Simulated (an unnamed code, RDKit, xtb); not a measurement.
Species: hydrogen isocyanide, CHN, net charge 0, singlet state. SMILES: [C-]#[NH+]

Atoms: C1, N2, H3. Bonds: C1-N2, N2-H3.

Optimised bond lengths (Å) and angles (degrees) at several levels: UFF with RDKit; GFN2-xTB with xtb; r2SCAN/def2-TZVP with the unnamed code; B3LYP-D3(BJ)/def2-TZVP with the unnamed code; PBE0/def2-TZVP with the unnamed code.

| coordinate | UFF | GFN2-xTB | r2SCAN/def2-TZVP | B3LYP-D3(BJ)/def2-TZVP | PBE0/def2-TZVP |
|---|---|---|---|---|---|
| C1-N2 | ___ | 1.158 | 1.167 | 1.164 | 1.163 |
| N2-H3 | ___ | 0.997 | 0.998 | 0.997 | 0.997 |
| C1-N2-H3 | ___ | 180.0 | 180.0 | 180.0 | 180.0 |

Some entries are withheld; supply them.


- C1-N2, UFF: 1.157
- N2-H3, UFF: 1.001
- C1-N2-H3, UFF: 180.0
